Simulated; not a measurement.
S2 as a closed-shell singlet, which is not its ground state (that is a triplet, as in O2). Computed with r2SCAN0/cc-pVTZ // B3LYP-D3(BJ)/def2-TZVP.

Input:
```yaml
crystal:
  periodic: [false, false, false]
  atoms:
    - { symbol: S, position_ang: [0.952763, -0.000005, -0.000003] }
    - { symbol: S, position_ang: [-0.952763, 0.000005, 0.000003] }
basis:
  gaussian: { orbitals: cc-pVTZ }
hamiltonian:
  xc: r2scan0
```

Output:

```
Functional definition: r2SCAN0
568 factors; their error is unknown
mean field evaluation 1: about -21668.1619 eV, gradient 6.6e0 eV
mean field evaluation 2: about -21668.2445 eV, gradient 3.8e0 eV
mean field evaluation 4: about -21668.2809 eV, gradient 1.2e-1 eV
mean field evaluation 8: about -21668.3040 eV, gradient 5.9e-3 eV
mean field -21668.30396197 eV, -796.2954832985 hartree, gradient 2.4e-5 eV, S^2 0.000000; 0 other end points of the search recorded, 0 dependent functions left out
reference -21668.30396710 eV, -796.2954834871 hartree; 16, 16 occupied and 52, 52 virtual orbitals, 568 factors
Total energy: -21668.30396710 eV, -796.2954834871 hartree
```
